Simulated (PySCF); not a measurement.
Gas-phase reaction: AlCH3 + CH3OH ⇌ Al(CH3)2OH

Energies from PySCF, thermal terms from the rigid-rotor harmonic-oscillator model, ideal gas at 1 bar. † marks an energy on the PBE0/def2-TZVP geometry and frequencies. MP2 and CCSD(T) freeze the core. All species are closed-shell singlets. AlCH3, Al(CH3)2OH: computed as isolated molecules; such fragments, hydroxides, amides, oligomers or adducts are transient or little studied in the gas. MP2 isn't extrapolated to the basis-set limit. CCSD(T) isn't extrapolated to the basis-set limit.

CCSD(T)/def2-SVP† gives ΔH°(298 K) = -324 kJ.

Question: What do PBE0/def2-SVP†, MP2/def2-SVP†, HF/def2-TZVP† give?

Answer: PBE0/def2-SVP†: -339 kJ; MP2/def2-SVP†: -353 kJ; HF/def2-TZVP†: -325 kJ. For scale, ΔH°(298 K) is -324 kJ at this level, -350 kJ at ωB97M-V/def2-TZVP†, and runs from -372 to -308 kJ over the 18 levels computed.
